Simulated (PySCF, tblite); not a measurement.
# SiBH₅: deprotonation, part 2 of 3

tblite 0.8.0 and PySCF 2.14.0. Atoms count from 0. The steps go on from the part before.

## Step 9: Geometry optimisation with GFN2-xTB

This step treats SiBH₄−.

The job: settings as JSON, then the geometry in Å.

```
{"job": {"kind": "relax", "xc": "GFN2-xTB", "basis": "xTB"}, "charge": -1, "multiplicity": 1}
B      1.215500    -0.096500     0.009700
Si    -0.816400     0.104300    -0.088500
H      1.720700    -1.188500    -0.116000
H     -1.365200    -0.530800     1.152600
H     -1.304500     1.501800    -0.105900
H     -1.377000    -0.648800    -1.248800
```

Standard output:

```text
step      E/eV     max force
  0    -136.72224    3.349
  1    -136.90955    2.443
  2    -137.03506    2.052
  3    -137.08482    0.549
  4    -137.10602    0.489
  5    -137.14699    0.369
  6    -137.15421    0.344
  7    -137.18702    0.473
  8    -137.19241    0.403
  9    -137.21254    0.307
 10    -137.23187    0.415
 11    -137.26375    0.523
 12    -137.27594    0.420
 13    -137.28447    0.222
 14    -137.29011    0.178
 15    -137.29170    0.121
 16    -137.29293    0.111
 17    -137.29472    0.144
 18    -137.29647    0.137
 19    -137.29852    0.109
 20    -137.30003    0.121
 21    -137.30142    0.127
 22    -137.30322    0.118
 23    -137.30547    0.111
 24    -137.30695    0.089
 25    -137.30776    0.094
 26    -137.30877    0.095
 27    -137.30990    0.111
 28    -137.31123    0.113
 29    -137.31233    0.081
 30    -137.31286    0.049
 31    -137.31307    0.040
 32    -137.31321    0.036
 33    -137.31337    0.040
 34    -137.31355    0.040
 35    -137.31368    0.026
 36    -137.31373    0.015
 37    -137.31375    0.010
 38    -137.31375    0.008
```

The steps of the relaxation: (not every step is listed)

```
step  energy from step 0 (eV)  largest force (eV/Å)
   0                   0.0000                3.3488
   1                  -0.1873                2.4427
   2                  -0.3128                2.0522
   3                  -0.3626                0.5488
   4                  -0.3838                0.4890
   5                  -0.4247                0.3686
   6                  -0.4320                0.3435
   7                  -0.4648                0.4732
   8                  -0.4702                0.4027
  10                  -0.5096                0.4149
  12                  -0.5537                0.4199
  14                  -0.5679                0.1779
  16                  -0.5707                0.1110
  18                  -0.5742                0.1375
  20                  -0.5778                0.1211
  22                  -0.5810                0.1183
  24                  -0.5847                0.0890
  26                  -0.5865                0.0953
  28                  -0.5890                0.1131
  30                  -0.5906                0.0492
  32                  -0.5910                0.0355
  33                  -0.5911                0.0400
  34                  -0.5913                0.0404
  35                  -0.5914                0.0258
  36                  -0.5915                0.0153
  37                  -0.5915                0.0105
  38                  -0.5915                0.0077
```

Distances of close pairs at the start and the end, largest changes first:

```
  bond  before (Å)  after (Å)  change (Å)
B0–Si1       2.044      1.886      -0.158
Si1–H5       1.493      1.573      +0.080
Si1–H4       1.480      1.543      +0.063
Si1–H3       1.498      1.542      +0.044
 B0–H2       1.210      1.222      +0.012
```

The next job starts from the end point, and lists it.

## Step 10: Infrared spectrum with GFN2-xTB

The job: settings as JSON, then the geometry in Å.

```
{"job": {"kind": "ir", "xc": "GFN2-xTB", "basis": "xTB"}, "charge": -1, "multiplicity": 1}
B      1.149799    -0.222269     0.329609
Si    -0.684025    -0.064667    -0.083388
H      1.911313    -0.906254    -0.338009
H     -1.540643    -0.491911     1.126097
H     -1.058386     1.420161    -0.274656
H     -1.705030    -0.593467    -1.156578
```

Standard output:

```text
mode    cm-1     km/mol
  1     256.8     25.31
  2     501.0    133.48
  3     504.1     61.94
  4     693.9    243.29
  5     796.9    174.22
  6     849.9     45.82
  7     962.6    850.49
  8     967.7    219.42
  9    1260.6   1085.72
 10    1449.7   1427.57
 11    1565.6    738.91
 12    2141.7    681.29
ZPE 71.480  H(298)-E 84.779  G(298)-E 7.476 kJ/mol  S 259.28 J/(mol K)
```

The strongest bands and the atoms that carry them (share of the mass-weighted mode):

```
cm⁻¹  km/mol                      atoms
 694   243.3           H2 57 %, B0 21 %
 797   174.2  H4 40 %, H3 40 %, H2 12 %
 963   850.5  H5 36 %, H3 28 %, H4 26 %
 968   219.4  H5 46 %, H4 27 %, H3 25 %
1261  1085.7                    H5 78 %
1450  1427.6           H4 49 %, H3 47 %
1566   738.9  H3 42 %, H4 38 %, H5 17 %
2142   681.3                    H2 91 %
```

## Step 11: Relaxing the molecule at PBE0-D3(BJ)/ma-def2-SVP

This step treats SiBH4−.

The job, as its differences from that of step 10:

```diff
@@ -1,2 +1,2 @@
-{"job": {"kind": "ir", "xc": "GFN2-xTB", "basis": "xTB"}, "charge": -1, "multiplicity": 1}
+{"job": {"xc": "PBE0", "basis": "ma-def2-SVP", "d3": "d3bj", "grid": 1, "kind": "geom"}, "charge": -1, "multiplicity": 1}
 B      1.149799    -0.222269     0.329609
```

Standard output:

```text
step   0  E = -316.36515594  max force = 0.052177
step   1  E = -316.37055247  max force = 0.010912
step   2  E = -316.37142964  max force = 0.003912
step   3  E = -316.37157628  max force = 0.002080
step   4  E = -316.37164208  max force = 0.000605
step   5  E = -316.37165753  max force = 0.000464
step   6  E = -316.37167221  max force = 0.000483
step   7  E = -316.37168530  max force = 0.000429
step   8  E = -316.37172164  max force = 0.000772
step   9  E = -316.37171677  max force = 0.002525
step  10  E = -316.37178453  max force = 0.000773
step  11  E = -316.37181092  max force = 0.000419
step  12  E = -316.37184148  max force = 0.000226
step  13  E = -316.37184361  max force = 0.000142
optimisation converged
```

It took 14 s on 1 thread of Arm Neoverse N1, shared host.

Along the way:

```
step  energy from step 0 (eV)  largest force component (eV/Å)
   0                   0.0000                          2.6831
   1                  -0.1468                          0.5611
   2                  -0.1707                          0.2012
   3                  -0.1747                          0.1070
   4                  -0.1765                          0.0311
   5                  -0.1769                          0.0239
   6                  -0.1773                          0.0248
   7                  -0.1777                          0.0221
   8                  -0.1787                          0.0397
   9                  -0.1785                          0.1298
  10                  -0.1804                          0.0397
  11                  -0.1811                          0.0215
  12                  -0.1819                          0.0116
  13                  -0.1820                          0.0073
```

Distances of close pairs at the start and the end, largest changes first:

```
  bond  before (Å)  after (Å)  change (Å)
B0–Si1       1.886      2.030      +0.143
Si1–H5       1.573      1.546      -0.027
Si1–H3       1.542      1.516      -0.026
 B0–H2       1.222      1.244      +0.022
Si1–H4       1.543      1.523      -0.021
```

The end geometry stands in the next job.

```
                         at the end point                   value
  point group (found at 0.08 Å tolerance)                      C1
rotational constants (GHz, main isotopes)  74.512, 11.576, 11.264
```

## Step 12: Harmonic vibrations (SiBH4−, multiplicity 1): PBE0-D3(BJ)/ma-def2-SVP

The job: settings as JSON, then the geometry in Å.

```
{"job": {"xc": "PBE0", "basis": "ma-def2-SVP", "d3": "d3bj", "grid": 2, "kind": "hessian"}, "charge": -1, "multiplicity": 1}
B      1.174854    -0.349345     0.535718
Si    -0.761993    -0.092265    -0.014065
H      1.796431    -0.848051    -0.419322
H     -1.769011    -0.093778     1.119397
H     -0.789090     1.347347    -0.509403
H     -1.580419    -0.813193    -1.109571
```

Standard output:

```text
coarse grid: 5192 points
cycle   1  E = -316.2935568295  dE = -2.349e-01  |g| = 2.397e-01  |ddm| = 2.183e+00
cycle   2  E = -316.2804751132  dE =  1.308e-02  |g| = 3.027e-01  |ddm| = 2.117e+00
cycle   3  E = -316.3301057823  dE = -4.963e-02  |g| = 2.938e-02  |ddm| = 1.452e+00
cycle   4  E = -316.3305138342  dE = -4.081e-04  |g| = 1.094e-02  |ddm| = 1.222e-01
cycle   5  E = -316.3305708197  dE = -5.699e-05  |g| = 2.437e-03  |ddm| = 4.564e-02
cycle   6  E = -316.3305736834  dE = -2.864e-06  |g| = 3.409e-04  |ddm| = 1.928e-02
final grid: 44624 points
cycle   7  E = -316.3718261580  dE = -4.847e-06  |g| = 1.335e-03  |ddm| = 2.309e-02
cycle   8  E = -316.3718256291  dE =  5.289e-07  |g| = 1.702e-03  |ddm| = 8.750e-03
cycle   9  E = -316.3718270322  dE = -1.403e-06  |g| = 6.847e-05  |ddm| = 4.444e-03
cycle  10  E = -316.3718270356  dE = -3.380e-09  |g| = 2.425e-05  |ddm| = 5.837e-04
cycle  11  E = -316.3718270361  dE = -5.253e-10  |g| = 7.873e-06  |ddm| = 2.728e-04
cycle  12  E = -316.3718270362  dE = -6.298e-11  |g| = 2.428e-06  |ddm| = 5.260e-05
converged SCF energy = -316.3718270362

mode    cm-1
  1     194.1
  2     378.3
  3     502.5
  4     566.5
  5     723.8
  6     874.9
  7     894.7
  8     983.9
  9    1915.7
 10    2072.7
 11    2097.6
 12    2362.4
ZPE 81.148  H(298)-E 95.164  G(298)-E 16.147 kJ/mol  S 265.02 J/(mol K)
```

Wall time 22 s (1 thread of Arm Neoverse N1, shared host); peak memory 0.82 GiB.

Zero-point energy 81.15 kJ/mol (xTB gave 71.48).

## Step 13: Single point (SiBH₄−, multiplicity 1): PBE0-D3(BJ)/ma-def2-TZVP

Geometry: PBE0-D3(BJ)/ma-def2-SVP.

The job: settings as JSON, then the geometry in Å.

```
{"job": {"kind": "sp", "xc": "PBE0", "basis": "ma-def2-TZVP", "d3": "d3bj", "grid": 2}, "charge": -1, "multiplicity": 1}
B      1.174854    -0.349345     0.535718
Si    -0.761993    -0.092265    -0.014065
H      1.796431    -0.848051    -0.419322
H     -1.769011    -0.093778     1.119397
H     -0.789090     1.347347    -0.509403
H     -1.580419    -0.813193    -1.109571
```

Standard output:

```text
coarse grid: 5192 points
cycle   1  E = -316.4616080873  dE = -2.328e-01  |g| = 2.628e-01  |ddm| = 1.652e+00
cycle   2  E = -316.4234179949  dE =  3.819e-02  |g| = 3.733e-01  |ddm| = 7.921e+00
cycle   3  E = -316.5008479971  dE = -7.743e-02  |g| = 4.649e-02  |ddm| = 7.222e+00
cycle   4  E = -316.5018539736  dE = -1.006e-03  |g| = 1.364e-02  |ddm| = 1.206e-01
cycle   5  E = -316.5019389885  dE = -8.501e-05  |g| = 5.481e-03  |ddm| = 8.007e-02
cycle   6  E = -316.5019486053  dE = -9.617e-06  |g| = 4.397e-04  |ddm| = 3.028e-02
final grid: 44624 points
cycle   7  E = -316.5009328990  dE = -6.909e-06  |g| = 2.119e-03  |ddm| = 2.262e-02
cycle   8  E = -316.5009316175  dE =  1.282e-06  |g| = 2.609e-03  |ddm| = 1.419e-02
cycle   9  E = -316.5009346024  dE = -2.985e-06  |g| = 1.929e-04  |ddm| = 9.714e-03
cycle  10  E = -316.5009346208  dE = -1.844e-08  |g| = 3.642e-05  |ddm| = 1.043e-03
cycle  11  E = -316.5009346216  dE = -7.363e-10  |g| = 1.104e-05  |ddm| = 1.526e-04
converged SCF energy = -316.5009346216
```

It took 3.4 s on 1 thread of Arm Neoverse N1, shared host.

## Step 14: Single point (SiBH4 radical): PBE0-D3(BJ)/ma-def2-TZVP

Geometry: PBE0-D3(BJ)/ma-def2-SVP, that of another charge or spin state.

The job: settings as JSON, then the geometry in Å.

```
{"job": {"kind": "sp", "xc": "PBE0", "basis": "ma-def2-TZVP", "d3": "d3bj", "grid": 2}, "charge": 0, "multiplicity": 2}
B      1.174854    -0.349345     0.535718
Si    -0.761993    -0.092265    -0.014065
H      1.796431    -0.848051    -0.419322
H     -1.769011    -0.093778     1.119397
H     -0.789090     1.347347    -0.509403
H     -1.580419    -0.813193    -1.109571
```

Standard output:

```text
final grid: 44624 points
cycle   1  E = -316.4301474770  dE = -1.624e-02  |g| = 1.915e-01  |ddm| = 7.264e-01
cycle   2  E = -316.4349308125  dE = -4.783e-03  |g| = 1.731e-01  |ddm| = 4.062e-01
cycle   3  E = -316.4624801849  dE = -2.755e-02  |g| = 8.184e-03  |ddm| = 2.255e-01
cycle   4  E = -316.4625423507  dE = -6.217e-05  |g| = 4.220e-03  |ddm| = 1.417e-02
cycle   5  E = -316.4625547583  dE = -1.241e-05  |g| = 8.459e-04  |ddm| = 5.638e-03
cycle   6  E = -316.4625556956  dE = -9.373e-07  |g| = 2.930e-04  |ddm| = 1.448e-03
cycle   7  E = -316.4625558413  dE = -1.457e-07  |g| = 8.720e-05  |ddm| = 6.363e-04
cycle   8  E = -316.4625558648  dE = -2.349e-08  |g| = 3.594e-05  |ddm| = 2.673e-04
cycle   9  E = -316.4625558695  dE = -4.690e-09  |g| = 1.484e-05  |ddm| = 1.166e-04
converged SCF energy = -316.4625558695
```

It took 3.3 s on 1 thread of Arm Neoverse N1, shared host.

## Step 15: Deprotonation: PBE0-D3(BJ)/ma-def2-TZVP

This step combines the energies above: geometries from PBE0-D3(BJ)/ma-def2-SVP, zero-point and thermal terms from PBE0-D3(BJ)/ma-def2-SVP.

The job: settings as JSON, then the geometry in Å.

```
{"job": {"kind": "ac", "geom": {"xc": "PBE0", "basis": "ma-def2-SVP", "d3": "d3bj", "grid": 1}, "hess": 1, "level": {"xc": "PBE0", "basis": "ma-def2-TZVP", "d3": "d3bj"}}, "charge": 0, "multiplicity": 1}
B      1.199245    -0.090373     0.014991
Si    -0.805656     0.095681    -0.065440
H      1.938389     0.842312     0.221213
H      1.703229    -1.180859    -0.119207
H     -1.362711    -0.545388     1.173185
H     -1.301278     1.505657    -0.117262
H     -1.366047    -0.647105    -1.240043
```

Output (the driver's rows laid out field by field):

```text
deprotonation site by site, PBE0-D3(BJ)/ma-def2-TZVP // PBE0-D3(BJ)/ma-def2-SVP

row 1
  formula                 BH4Si
  charge                  -1
  multiplicity            1
  kept                    yes
  pieces                  1
  point_group             C1
  atom                    0
  element                 B
  electronic              1687.32
  enthalpy                1660.27
  free_energy             1629.91
  vertical_detachment_ev  1.044
  share_gas               1.0
```

It took 2 min on 1 thread of Arm Neoverse N1, shared host.

Energy needed to remove a proton (kJ/mol, gas phase, 298 K for the thermal columns):

```
site  product  electronic  enthalpy  free energy
  B0    BH4Si      1687.3    1660.3       1629.9
```

## Step 16: Single point (SiBH₅): wavefunction

Geometry: PBE0-D3(BJ)/ma-def2-SVP.

The job: settings as JSON, then the geometry in Å.

```
{"job": {"kind": "sp", "xc": "CCSD(T)", "basis": "ma-def2-TZVP", "grid": 2}, "charge": 0, "multiplicity": 1}
B      1.199245    -0.090373     0.014991
Si    -0.805656     0.095681    -0.065440
H      1.938389     0.842312     0.221213
H      1.703229    -1.180859    -0.119207
H     -1.362711    -0.545388     1.173185
H     -1.301278     1.505657    -0.117262
H     -1.366047    -0.647105    -1.240043
```

Method: wavefunction single point, frozen core, gas phase.

Standard output:

```text
final grid: 50000 points
cycle   1  E = -316.4637857498  dE = -3.291e-01  |g| = 2.497e-01  |ddm| = 1.604e+00
cycle   2  E = -316.4967882855  dE = -3.300e-02  |g| = 7.417e-02  |ddm| = 3.109e-01
cycle   3  E = -316.5000058989  dE = -3.218e-03  |g| = 2.096e-02  |ddm| = 1.073e-01
cycle   4  E = -316.5002967917  dE = -2.909e-04  |g| = 3.427e-03  |ddm| = 3.187e-02
cycle   5  E = -316.5003086992  dE = -1.191e-05  |g| = 9.906e-04  |ddm| = 6.350e-03
cycle   6  E = -316.5003097328  dE = -1.034e-06  |g| = 1.731e-04  |ddm| = 2.324e-03
cycle   7  E = -316.5003097598  dE = -2.702e-08  |g| = 3.884e-05  |ddm| = 3.849e-04
cycle   8  E = -316.5003097611  dE = -1.335e-09  |g| = 9.158e-06  |ddm| = 8.265e-05
converged SCF energy = -316.5003097611
E(HF, exact integrals) = -316.5003170583
E(MP2) = -316.7191925277
E(CCSD) = -316.7649971978
E(CCSD(T)) = -316.7723504386
T1 diagnostic = 0.0128
```

Run time: 27 s. Hardware: 1 thread of Arm Neoverse N1, shared host; peak memory 0.87 GiB.

[end of part 2 of 3]
